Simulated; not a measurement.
Nudged elastic band run: BH₃O

Input file:

```yaml
crystal:
  periodic: [false, false, false]
  atoms:
    - { symbol: B, position_ang: [0.1517, 0.393578, -0.028324] }
    - { symbol: H, position_ang: [0.374732, 0.548901, 1.152471] }
    - { symbol: O, position_ang: [-0.373337, -0.772544, -0.496534] }
    - { symbol: H, position_ang: [-0.526884, -1.411459, 0.227518] }
    - { symbol: H, position_ang: [0.37379, 1.241526, -0.855129] }
magnetization:
  spin_polarized: true
basis:
  gaussian: { orbitals: "6-31G*" }
hamiltonian:
  xc: pbe
  dispersion: d4
neb:
  order_check: false
  images: 7
  f_tol: 0.05
  max_iterations: 60
  final_atoms:
    - { symbol: B, position_ang: [0.21814049, 0.99819004, -1.28952978] }
    - { symbol: H, position_ang: [-0.36546558, -1.69682384, 2.23118083] }
    - { symbol: O, position_ang: [0.01387946, 0.17854235, -0.41435071] }
    - { symbol: H, position_ang: [-0.28356113, -1.27589867, 1.61372062] }
    - { symbol: H, position_ang: [0.41700776, 1.79599212, -2.14101896] }
  initial_path:
    images:
      - { positions_ang: [[0.1517, 0.393578, -0.028324], [0.374732, 0.548901, 1.152471], [-0.373337, -0.772544, -0.496534], [-0.526884, -1.411459, 0.227518], [0.37379, 1.241526, -0.855129]] }
      - { positions_ang: [[0.12601878, 0.35257875, -0.09935446], [0.32628965, 0.42306251, 1.1613175], [-0.3897075, -0.80079743, -0.53907455], [-0.43897763, -1.21714883, 0.31273388], [0.3763777, 1.242307, -0.83562036]] }
      - { positions_ang: [[0.10033755, 0.3115795, -0.17038493], [0.27784729, 0.29722401, 1.170164], [-0.406078, -0.82905086, -0.5816151], [-0.35107125, -1.02283867, 0.39794975], [0.37896541, 1.24308801, -0.81611172]] }
      - { positions_ang: [[0.07465633, 0.27058026, -0.24141539], [0.22940494, 0.17138552, 1.1790105], [-0.4224485, -0.85730429, -0.62415565], [-0.26316488, -0.8285285, 0.48316563], [0.38155311, 1.24386901, -0.79660308]] }
      - { positions_ang: [[0.0489751, 0.22958101, -0.31244586], [0.18096259, 0.04554703, 1.187857], [-0.438819, -0.88555772, -0.66669621], [-0.1752585, -0.63421834, 0.56838151], [0.38414082, 1.24465002, -0.77709444]] }
      - { positions_ang: [[0.09126645, 0.42173326, -0.55671684], [0.04435554, -0.39004569, 1.44868796], [-0.32564439, -0.6195327, -0.60360983], [-0.20233416, -0.79463842, 0.82971628], [0.39235755, 1.38248554, -1.11807557]] }
      - { positions_ang: [[0.1335578, 0.61388552, -0.80098782], [-0.0922515, -0.8256384, 1.70951892], [-0.21246977, -0.35350768, -0.54052346], [-0.22940982, -0.9550585, 1.09105106], [0.40057429, 1.52032107, -1.4590567]] }
      - { positions_ang: [[0.17584914, 0.80603778, -1.0452588], [-0.22885854, -1.26123112, 1.97034987], [-0.09929515, -0.08748267, -0.47743708], [-0.25648547, -1.11547859, 1.35238584], [0.40879102, 1.65815659, -1.80003783]] }
      - { positions_ang: [[0.21814049, 0.99819004, -1.28952978], [-0.36546558, -1.69682384, 2.23118083], [0.01387946, 0.17854235, -0.41435071], [-0.28356113, -1.27589867, 1.61372062], [0.41700776, 1.79599212, -2.14101896]] }
```

Run as:

```bash
$ dft run input.yaml --threads 1 --pin off --max-ram 2048MiB --backend cpu --events-out ev --progress --plain --runs-dir out
```

Output, in part (warnings, iteration lines, the closing report on the highest movable image, with atoms numbered from 0):

```
NEB end point (image 0): max|allowed force component| = 5.646e-3 eV/Å (the criterion of neb.relax_end_points is 1.000e-2)
NEB end point (image 8): max|allowed force component| = 1.485e-2 eV/Å (the criterion of neb.relax_end_points is 1.000e-2)
NEB iter   1: max|band force component| = 2.014e1 eV/Å  barrier→ = 2.9555 eV  barrier← = 2.4472 eV  Δτ_max = 0.1989 Å  (219 SCF iters)
NEB iter   2: max|band force component| = 2.051e0 eV/Å  barrier→ = 2.6243 eV  barrier← = 2.1160 eV  Δτ_max = 0.2000 Å  (196 SCF iters)
NEB iter   3: max|band force component| = 2.441e0 eV/Å  barrier→ = 3.0215 eV  barrier← = 2.5133 eV  Δτ_max = 0.1000 Å  (195 SCF iters)
NEB iter   4: max|band force component| = 2.256e0 eV/Å  barrier→ = 3.0100 eV  barrier← = 2.5018 eV  Δτ_max = 0.1002 Å  (192 SCF iters)
NEB iter   5: max|band force component| = 2.096e0 eV/Å  barrier→ = 2.4068 eV  barrier← = 1.8986 eV  Δτ_max = 0.1003 Å  (188 SCF iters)
NEB iter   6: max|band force component| = 2.069e0 eV/Å  barrier→ = 2.4073 eV  barrier← = 1.8991 eV  Δτ_max = 0.1008 Å  (190 SCF iters)
NEB iter   7: max|band force component| = 2.624e0 eV/Å  barrier→ = 2.7097 eV  barrier← = 2.2014 eV  Δτ_max = 0.0500 Å  (190 SCF iters)
NEB iter   8: max|band force component| = 1.733e0 eV/Å  barrier→ = 2.6240 eV  barrier← = 2.1158 eV  Δτ_max = 0.0502 Å  (171 SCF iters)
NEB iter   9: max|band force component| = 1.256e0 eV/Å  barrier→ = 2.4766 eV  barrier← = 1.9683 eV  Δτ_max = 0.0502 Å  (180 SCF iters)
NEB iter  10: max|band force component| = 6.617e-1 eV/Å  barrier→ = 2.3710 eV  barrier← = 1.8628 eV  Δτ_max = 0.1015 Å  (179 SCF iters)
NEB iter  11: max|band force component| = 7.952e-1 eV/Å  barrier→ = 2.2615 eV  barrier← = 1.7532 eV  Δτ_max = 0.0503 Å  (193 SCF iters)
NEB iter  12: max|band force component| = 8.419e-1 eV/Å  barrier→ = 2.1595 eV  barrier← = 1.6513 eV  Δτ_max = 0.0250 Å  (177 SCF iters)
NEB iter  13: max|band force component| = 5.651e-1 eV/Å  barrier→ = 2.1129 eV  barrier← = 1.6046 eV  Δτ_max = 0.0250 Å  (171 SCF iters)
NEB iter  14: max|band force component| = 1.166e0 eV/Å  barrier→ = 2.0769 eV  barrier← = 1.5687 eV  CI = image 2  Δτ_max = 0.0501 Å  (166 SCF iters)
NEB iter  15: max|band force component| = 9.991e-1 eV/Å  barrier→ = 2.2171 eV  barrier← = 1.7089 eV  CI = image 2  Δτ_max = 0.1009 Å  (181 SCF iters)
NEB iter  16: max|band force component| = 1.047e0 eV/Å  barrier→ = 2.3885 eV  barrier← = 1.8803 eV  CI = image 2  Δτ_max = 0.0479 Å  (188 SCF iters)
NEB iter  17: max|band force component| = 3.759e-1 eV/Å  barrier→ = 2.3593 eV  barrier← = 1.8510 eV  CI = image 2  Δτ_max = 0.0410 Å  (159 SCF iters)
NEB iter  18: max|band force component| = 2.953e-1 eV/Å  barrier→ = 2.3640 eV  barrier← = 1.8557 eV  CI = image 2  Δτ_max = 0.0223 Å  (168 SCF iters)
NEB iter  19: max|band force component| = 7.953e-2 eV/Å  barrier→ = 2.3575 eV  barrier← = 1.8493 eV  CI = image 2  Δτ_max = 0.0082 Å  (160 SCF iters)
NEB iter  20: max|band force component| = 3.209e-2 eV/Å  barrier→ = 2.3575 eV  barrier← = 1.8493 eV  CI = image 2  Δτ_max = 0.0000 Å  (329 SCF iters)
Total energy: -2766.87212913 eV, -101.6806752921 hartree
Atom 0 at     0.040296     0.204819    -0.316948 Å, force    -0.016994    -0.003094    -0.002323 eV/Å
Atom 1 at     0.206251     0.127233     1.105833 Å, force    -0.003858    -0.003170    -0.005837 eV/Å
Atom 2 at    -0.464993    -0.928689    -0.705403 Å, force     0.005020    -0.002599     0.027633 eV/Å
Atom 3 at    -0.188653    -0.686719     0.631110 Å, force     0.007111     0.010680    -0.030060 eV/Å
Atom 4 at     0.407100     1.283357    -0.714590 Å, force     0.008721    -0.001817     0.010586 eV/Å
Dipole moment:     0.120820     0.192080     0.325362 e Å
```

The forces met the threshold. Neighbouring images differ by up to 1.7 eV, so the band resolves the path poorly. A vibrational analysis at the climbing image gives one clearly imaginary mode, 1677i cm⁻¹: a first-order saddle point. The orbitals stay closed-shell, which can raise the energy where a bond breaks towards radicals; this wasn't checked here.

Final band (atoms are numbered from 1 in the order of the input):

```csv
image,path coordinate (Å),energy (kcal/mol),B1–H2 (Å),O3–H4 (Å),H2–H4 (Å)
0,0.00,0.0,1.21,0.98,2.35
1,0.57,15.9,1.24,1.00,1.62
2,1.13,54.4,1.43,1.39,1.02
3,1.86,21.8,2.15,2.07,0.76
4,2.58,12.9,2.90,2.68,0.75
5,3.31,12.1,3.52,2.79,0.75
6,4.03,11.9,3.91,2.63,0.75
7,4.76,11.8,4.26,2.54,0.75
8,5.49,11.7,4.47,2.51,0.75
```

The run took 3.2 min on 1 CPU thread of a shared host.
